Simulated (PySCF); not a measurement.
Field gradients at the hydrogen positions

C3H5FOS.
Z-matrix (Å and degrees, GFN2-xTB geometry), rows numbered from 1:
```
C 
C   1  1.4897
S   2  1.6216  1  123.72
O   2  1.3491  1  111.74  3  -178.76
C   4  1.3859  2  119.67  1  -176.06
F   5  1.3626  4  109.91  2    85.22
H   1  1.0894  2  109.82  3   121.40
H   1  1.0852  2  110.12  3     0.26
H   1  1.0896  2  109.60  3  -120.63
H   5  1.1000  4  112.02  2   -33.81
H   5  1.0952  4  107.49  2  -158.11
```

Level: PBE0/pcSseg-1 (PySCF, non-relativistic); Q(2H) = 0.00286 b; rigid geometry, the same for H and D, with no vibrational averaging.

Problem. Rank these positions by the coupling χzz of a deuteron there, largest first.
A. H8 (methyl hydrogen)
B. H11 (methylene hydrogen)
C. H10 (methylene hydrogen)

Solution. A (209 kHz), B (188 kHz), C (176 kHz).

Problem. What are Vzz, η and χzz (234.96 MHz × Q × Vzz) at all hydrogens?

Solution. 
```csv
atom,bonded to,bond length (Å),Vzz (au),η,χzz (kHz)
H7,C1,1.089,0.3094,0.04,208
H8,C1,1.085,0.3107,0.04,209
H9,C1,1.090,0.3086,0.04,207
H10,C5,1.100,0.2623,0.07,176
H11,C5,1.095,0.2797,0.05,188
```

Problem. How does χzz go with the bond length over the 5 C–H bonds?

Solution. A straight-line fit has a slope of -24.8 kHz for each 0.01 Å, with a correlation coefficient of -0.96, over lengths from 1.085 to 1.100 Å. The longer bonds have the smaller couplings here.

Geometry: GFN2-xTB, one conformer, isolated molecule. GFN2-xTB bond lengths can be off by several hundredths of an ångström, more for odd bonds, and the gradients follow them. With so small a basis the couplings can be 20 % off.

These values come from a run that also computed NMR shieldings. On Arm Neoverse V1, one thread, no GPU, shared host, this took 13 s of wall time.
